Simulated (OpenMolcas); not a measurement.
# A workflow on quartet SiHCl2, part 2 of 2

OpenMolcas 26.06. The steps go on from the part before.

### Step 5. The energy at SC-NEVPT2(3,3)/STO-3G (run 4)

step4.inp

```
&gateway
 baslib
 $CurrDir
 basisset
 Cl.STO-3G....
 Cl1 -1.646600 0.177800 0.889400 angstrom
 Cl3 0.250900 -0.281300 -1.841700 angstrom
 End of Basis
 basisset
 Si.STO-3G....
 Si2 0.187600 -0.414200 0.200000 angstrom
 End of Basis
 basisset
 H.STO-3G....
 H4 1.208200 0.517700 0.752400 angstrom
 End of Basis

&seward

&rasscf
 fileorb
 $CurrDir/step2.RasOrb
 spin
 4
 nactel
 3 0 0
 inactive
 23
 ras2
 3
 orblisting
 Nothing
 orbappear
 Compact

&caspt2
 sc-nevpt2
 frozen
 15
```

The basis set STO-3G is read from a file made from the Basis Set Exchange's data (not shown).

On the command line:

```console
$ export MOLCAS_MEM=1860
$ pymolcas step4.inp > step4.log
```

The program printed:

```text
--- Start Module: gateway ---

                                              &GATEWAY

                       available to each process: 1.9 GB of memory, 1 thread

 Basis Set     1 Label: CL.STO-3G....
 Basis set is read from library:.
 basistype.tbl is not found

 Basis Set     2 Label: SI.STO-3G....
 Basis set is read from library:.
 basistype.tbl is not found

 Basis Set     3 Label: H.STO-3G....
 Basis set is read from library:.
 basistype.tbl is not found

++    Symmetry information:
      ---------------------

                    Character Table for C1

                             E
                    a        1  x, y, xy, Rz, z, xz, Ry, yz, Rx, I
--

++    Basis set information:
      ----------------------

      Basis set label: CL.STO-3G.........

      Electronic valence basis set:
      ------------------
      Associated Effective Charge  17.000000 au
      Associated Actual Charge     17.000000 au
      Nuclear Model: Point charge

      Shell  nPrim  nBasis  Cartesian Spherical Contaminant
         s       9       3        X
         p       6       2        X

      Basis set label: SI.STO-3G.........

      Electronic valence basis set:
      ------------------
      Associated Effective Charge  14.000000 au
      Associated Actual Charge     14.000000 au
      Nuclear Model: Point charge

      Shell  nPrim  nBasis  Cartesian Spherical Contaminant
         s       9       3        X
         p       6       2        X

      Basis set label: H.STO-3G.........

      Electronic valence basis set:
      ------------------
      Associated Effective Charge   1.000000 au
      Associated Actual Charge      1.000000 au
      Nuclear Model: Point charge

      Shell  nPrim  nBasis  Cartesian Spherical Contaminant
         s       3       1        X
--

++    Molecular structure info:
      -------------------------

                    ************************************************
                    **** Cartesian Coordinates / bohr, angstrom ****
                    ************************************************

     Center  Label                x              y              z                     x              y              z
        1      CL1             -3.111623       0.335993       1.680722             -1.646600       0.177800       0.889400
        2      CL3              0.474132      -0.531580      -3.480309              0.250900      -0.281300      -1.841700
        3      SI2              0.354513      -0.782725       0.377945              0.187600      -0.414200       0.200000
        4      H4               2.283167       0.978311       1.421830              1.208200       0.517700       0.752400

                    ***************************************
                    *    InterNuclear Distances / bohr    *
                    ***************************************

               1 CL1           2 CL3           3 SI2           4 H4
    1 CL1      0.000000
    2 CL3      6.344018        0.000000
    3 SI2      3.868185        3.868269        0.000000
    4 H4       5.439059        5.439057        2.812588        0.000000

                    *******************************************
                    *    InterNuclear Distances / angstrom    *
                    *******************************************

               1 CL1           2 CL3           3 SI2           4 H4
    1 CL1      0.000000
    2 CL3      3.357110        0.000000
    3 SI2      2.046955        2.047000        0.000000
    4 H4       2.878226        2.878225        1.488357        0.000000
--

            Nuclear Potential Energy            179.83722311 au

--- Stop Module: gateway /rc=_RC_ALL_IS_WELL_ ---

--- Start Module: seward ---

                                              &SEWARD

                       available to each process: 1.9 GB of memory, 1 thread

               SEWARD will generate:
                  Multipole Moment integrals up to order  2
                  Kinetic Energy integrals
                  Nuclear Attraction integrals (point charge)
                  One-Electron Hamiltonian integrals
                  Velocity integrals
                  Orbital angular momentum around ( -0.8088  -0.2805  -0.5148 )
                  Velocity quadrupole around ( -0.8088  -0.2805  -0.5148 )
                  Two-Electron Repulsion integrals

                   Integrals are discarded if absolute value <: 1.00E-14
                   Integral cutoff threshold is set to       <: 1.00E-16

            Nuclear Potential Energy            179.83722311 au

      Basis set specifications :
      Symmetry species         a
      Basis functions           28

--- Stop Module: seward /rc=_RC_ALL_IS_WELL_ ---

--- Start Module: rasscf ---

                                              &RASSCF

                       available to each process: 1.9 GB of memory, 1 thread

      Header of the ONEINT file:
      --------------------------

      OrdInt status: non-squared

      Cartesian coordinates in angstrom:
      -----------------------------------------------------
      No.  Label        X            Y            Z
      -----------------------------------------------------
       1   CL1       -1.64660000   0.17780000   0.88940000
       2   CL3        0.25090000  -0.28130000  -1.84170000
       3   SI2        0.18760000  -0.41420000   0.20000000
       4   H4         1.20820000   0.51770000   0.75240000
      -----------------------------------------------------
      Nuclear repulsion energy =  179.83722311

++    Wave function specifications:
      -----------------------------

      Number of closed shell electrons          46
      Number of electrons in active shells       3
      Max number of holes in RAS1 space          0
      Max nr of electrons in RAS3 space          0
      Number of inactive orbitals               23
      Number of active orbitals                  3
      Number of secondary orbitals               2
      Spin quantum number                      1.5
      State symmetry                             1
--

++    Orbital specifications:
      -----------------------

      Symmetry species                           1
                                                 a
      Frozen orbitals                            0
      Inactive orbitals                         23
      Active orbitals                            3
      RAS1 orbitals                              0
      RAS2 orbitals                              3
      RAS3 orbitals                              0
      Secondary orbitals                         2
      Deleted orbitals                           0
      Number of basis functions                 28
--

++    CI expansion specifications:
      ----------------------------

      Number of CSFs                             1
      Number of determinants                     1
      Number of root(s) required                 1
      Root chosen for geometry opt.              1
      CI root used                               1

      highest root included in the CI            1
      max. size of the explicit Hamiltonian      1
--

++    Optimization specifications:
      ----------------------------

      RASSCF algorithm: Conventional
      Maximum number of macro iterations       200
      Maximum number of SX iterations          100
      Threshold for RASSCF energy            1.000E-08
      Threshold for max MO rotation          1.000E-01
      Threshold for max BLB element          1.000E-04
      Level shift parameter                  5.000E-01
      Make Quasi-Newton update
--

      The MO-coefficients are taken from the file:
      step2.RasOrb
      Title: RASSCF average (pseudo-natural) orbitals

      Total molecular charge    0.00

      ************************************************************************************************************************
      *                                            Wave function control section                                             *
      ************************************************************************************************************************

                                         RASSCF iterations: Energy and convergence statistics
                                         ----------------------------------------------------

          iter iter root      energy       change     param      element    value   shift minimum  type update hh:mm:ss
 Nr of preliminary CI iterations:   1
      Total energies have been shifted. Add                -1000.00 au
        1   1    3    1  -195.06028082    0.00E+00   1.78E-05   19  24 1  1.21E-05   0.46   0.00    SX    NO    0:00:00
        2   1    3    1  -195.06028083   -8.31E-10   1.77E-05   19  24 1  1.20E-05   0.46   0.00    SX    NO    0:00:00
        3   1    3    1  -195.06028083   -6.70E-10   1.76E-05   19  24 1  1.19E-05   0.46   0.00    SX    NO    0:00:00
        4   1    3    1  -195.06028083   -6.01E-10   1.74E-05   19  24 1  1.18E-05   0.46   0.00    SX    NO    0:00:00
      Convergence after  4 iterations
        5   1    3    1  -195.06028083   -5.64E-10   1.74E-05   19  24 1  1.17E-05   0.46   0.00    SX    NO    0:00:00

      ************************************************************************************************************************
                                                      Wave function printout:
                       occupation of active orbitals, and spin coupling of open shells (u,d: Spin up or down)
      ************************************************************************************************************************

      Note: transformation to natural orbitals
      has been made, which may change the order of the CSFs.

      printout of CI-coefficients larger than  0.05 for root  1
      energy=   -1195.060281
      conf/sym  111     Coeff  Weight
             1  uuu   1.00000 1.00000

      Natural orbitals and occupation numbers for root  1
      sym 1:   1.000000   1.000000   1.000000

      ************************************************************************************************************************
      *                                                    Final results                                                     *
      ************************************************************************************************************************

++    Final optimization conditions:
      ------------------------------

      Average CI energy                           -1195.06028083
      RASSCF energy for state  1                  -1195.06028083
      Super-CI energy                                -0.00000000
      RASSCF energy change                           -0.00000000
      Max change in MO coefficients               1.866E-05
      Max non-diagonal density matrix element     1.743E-05
      Maximum BLB matrix element                  1.174E-05
      (orbital pair  19,  24 in symmetry   1)
      Norm of electronic gradient            1.358E-05
--

      Final state energy(ies):
      ------------------------

::    RASSCF root number  1 Total energy:  -1195.06028083
      Von Neumann Entropy (Root   1) =  1.50000

      Mulliken population analysis for root number:  1
      -----------------------------------------------

++    Molecular charges:
      ------------------

      Mulliken charges per centre
      ---------------------------

                CL1     CL3     SI2     H4
      Total   17.4404 16.8569 13.5671  1.1356

      N-E     -0.4404  0.1431  0.4329 -0.1356

      Total electronic charge=   49.000000

      Total            charge=   -0.000000
--

      Expectation values of various properties for root number:  1
      -----------------------------------------------------------

++    Molecular properties:
      ---------------------

      Charge (e):
                      =   -0.0000
      Dipole Moment (debye):
      Origin of the operator (angstrom)=   -0.4280   -0.1485   -0.2724
                   X=  3.2505E+00               Y= -1.7758E+00               Z= -2.8997E+00           Total=  4.7040E+00
      Quadrupole Moment (debye*angstrom):
      Origin of the operator (angstrom)=   -0.4280   -0.1485   -0.2724
                  XX= -3.6013E+01              XY=  3.2603E-01              XZ=  2.0364E+00              YY= -3.3984E+01
                  YZ= -9.6633E-01              ZZ= -3.5877E+01
      In traceless form (debye*angstrom)
                  XX= -1.0829E+00              XY=  4.8904E-01              XZ=  3.0546E+00              YY=  1.9606E+00
                  YZ= -1.4495E+00              ZZ= -8.7768E-01
--

      Mulliken spin population analysis for root number:  1
      ---------------------------------------------------

++    Molecular charges:
      ------------------

      Mulliken spin population per centre
      ---------------------------

                CL1     CL3     SI2     H4
      Total    0.1175  1.1153  1.6919  0.0754

      Total electronic spin=    3.000000
--

      Average orbitals are written to the RASORB file
      Natural orbitals for root   1 are written to the RASORB.1 file
      Spin density orbitals for root   1 are written to the SPDORB.1 file

--- Stop Module: rasscf /rc=_RC_ALL_IS_WELL_ ---

--- Start Module: caspt2 ---

                                              &CASPT2

                       available to each process: 1.9 GB of memory, 1 thread

 ###############################################################################
 ###    WARNING: User changed nr of frozen orbitals.                         ###
 ###############################################################################

++    Wave function specifications:
      -----------------------------

      Number of closed shell electrons          16
      Number of electrons in active shells       3
      Max number of holes in RAS1 space          0
      Max number of electrons in RAS3 space      0
      Number of inactive orbitals                8
      Number of active orbitals                  3
      Number of secondary orbitals               2
      Spin quantum number                      1.5
      State symmetry                             1
      Number of CSFs                             1
      Number of CASSCF root(s) available         1
      NEVPT2 state passed to geometry opt.       1
      A file JOBMIX will be created
      This is a high spin open shell RHF reference function
--

++    Orbital specifications:
      -----------------------

      Symmetry species                           1
                                                 a
      Frozen orbitals                           15
      Inactive orbitals                          8
      Active orbitals                            3
      Secondary orbitals                         2
      Deleted orbitals                           0
      Number of basis functions                 28
--

++    NEVPT2 specifications:
      ----------------------

      Type of calculation                        SS-NEVPT2
      Internal contraction for energies          partially and strongly contracted
                                                 (PC-NEVPT2 and SC-NEVPT2)
      Denominator threshold for SC-NEVPT2        1.00E-09
      Fock operator                              state-specific
      0th-order Hamiltonian                      DYALL
      IPEA shift                                 0.00
      Real shift                                 0.00
      Imaginary shift                            0.00
      The input orbitals will be transformed to quasi-canonical
--

--------------------------------------------------------------------------------
 Estimated memory requirements:
  POLY3 :                   250087
  RHS:                      251148
  SIGMA :                   251152
  PRPCTL:                        0
 Available workspace:    232491893

++ NEVPT2 computation for group   1

********************************************************************************
 Multi-State initialization phase begins for group   1
--------------------------------------------------------------------------------
********************************************************************************
 Compute H0 matrices for state    1
--------------------------------------------------------------------------------
--------------------------------------------------------------------------------
 H0 matrices have been computed.

********************************************************************************
  NEVPT2 EQUATION SOLUTION
--------------------------------------------------------------------------------
 ###############################################################################
 ###    Location: AixRd                                                      ###
 ###    File: LUCIEX                                                         ###
 ###    Premature abort while reading buffer from disk                       ###
 ###    End of file reached                                                  ###
 ###############################################################################

--- Stop Module: caspt2 /rc=-6 ---

.########################.
.# Non-zero return code #.
.########################.

    Timing: Wall=1.61 User=1.26 System=0.34
```

Run time: 1.9 s. Hardware: 1 thread of Arm Neoverse V1, shared host; peak memory 0.37 GiB.

The program stopped with an error.

### Step 6. A single-point energy at MRCI(3,3)/STO-3G (run 5)

step5.input

```
&GATEWAY
BasLib=$CurrDir
BasisSet
Cl.STO-3G....
Cl1 -1.646600 0.177800 0.889400 angstrom
Cl3 0.250900 -0.281300 -1.841700 angstrom
End of Basis
BasisSet
Si.STO-3G....
Si2 0.187600 -0.414200 0.200000 angstrom
End of Basis
BasisSet
H.STO-3G....
H4 1.208200 0.517700 0.752400 angstrom
End of Basis
&SEWARD
&RASSCF
FileOrb=$CurrDir/step2.RasOrb
Spin=4
Nactel=3 0 0
Inactive=23
Ras2=3
OrbListing=Nothing
OrbAppear=Compact
&MOTRA
LumOrb
Frozen=15
&GUGA
Electrons=19
Spin=4
Inactive=8
Active=3
CIAll=1
&MRCI
SDCI
```

The basis set STO-3G is read from a file made from the Basis Set Exchange's data (not shown).

On the command line:

```console
$ export MOLCAS_MEM=1860
$ pymolcas step5.input > step5.log
```

The program printed (excerpt; [...] marks lines left out):

```text
--- Start Module: gateway ---
[...]
--- Stop Module: gateway /rc=_RC_ALL_IS_WELL_ ---
[...]
      Basis functions           28
[...]
      Number of active orbitals                  3
[...]
      Spin quantum number                      1.5
[...]
      Active orbitals                            3
[...]
      Number of CSFs                             1
[...]
      Number of root(s) required                 1
[...]
      Convergence after  4 iterations
[...]
      printout of CI-coefficients larger than  0.05 for root  1
      energy=   -1195.060281
      conf/sym  111     Coeff  Weight
             1  uuu   1.00000 1.00000
      Natural orbitals and occupation numbers for root  1
      sym 1:   1.000000   1.000000   1.000000
      ************************************************************************************************************************
      *                                                    Final results                                                     *
[...]
::    RASSCF root number  1 Total energy:  -1195.06028083
[...]
      Dipole Moment (debye):
      Origin of the operator (angstrom)=   -0.4280   -0.1485   -0.2724
                   X=  3.2505E+00               Y= -1.7758E+00               Z= -2.8997E+00           Total=  4.7040E+00
      Quadrupole Moment (debye*angstrom):
[...]
      *** WARNING: Default frozen orbitals is overwritten by user input.
      *** Default values:  12
[...]
--- Start Module: guga ---
[...]
--- Stop Module: guga /rc=_RC_ALL_IS_WELL_ ---
--- Start Module: mrci ---
[...]
       (But an ACPF correction will be computed)
       USE THE DEFAULT ACPF G-VALUE GFAC=  0.10526315789473684
[...]
                      CI ENERGY: -1195.09782140
[...]
                ACPF CORRECTION:    -0.00200871
[...]
      Total electronic charge=   49.000000
      Total            charge=   -0.000000
[...]
     ACPF CORRECTION:     -0.00200871
[...]
  CI State   1     Total energy:  -1195.09782140     QDav:     -0.00225926     QACPF:     -0.00200871
[...]
--- Stop Module: mrci /rc=_RC_ALL_IS_WELL_ ---
[...]
```

Run time: 2.3 s. Hardware: 1 thread of Arm Neoverse V1, shared host; peak memory 0.37 GiB.

### Step 7. Summary of results

What follows sums up all 2 parts.

```
                                                 quantity                value
                          run 1, UHF/STO-3G: total energy       -1195.06053 Eh
                         run 1, UHF/STO-3G: dipole moment               4.71 D
    run 1, UHF/STO-3G: HOMO energy (highest over α and β)             -1.00 eV
     run 1, UHF/STO-3G: LUMO energy (lowest over α and β)             -0.75 eV
                                  run 1, UHF/STO-3G: ⟨S²⟩                3.751
                  run 2, CASSCF(3,3)/STO-3G: total energy       -1195.06028 Eh
run 2, CASSCF(3,3)/STO-3G: dipole moment (CASSCF density)               4.70 D
                  run 3, CASPT2(3,3)/STO-3G: total energy       -1195.08480 Eh
run 3, CASPT2(3,3)/STO-3G: dipole moment (CASSCF density)               4.70 D
                    run 5, MRCI(3,3)/STO-3G: total energy       -1195.09782 Eh
  run 5, MRCI(3,3)/STO-3G: dipole moment (CASSCF density)               4.70 D
                             run 4, SC-NEVPT2(3,3)/STO-3G  no result (crashed)
```

**Reading.** Mulliken charges (run 2, CASSCF(3,3)/STO-3G) run from -0.44 on Cl1 to +0.43 on Si2; they depend strongly on the basis. Mulliken charges (run 3, CASPT2(3,3)/STO-3G) of the CASSCF density run from -0.44 on Cl1 to +0.43 on Si2; they depend strongly on the basis. 1 of the 5 runs did not end normally.
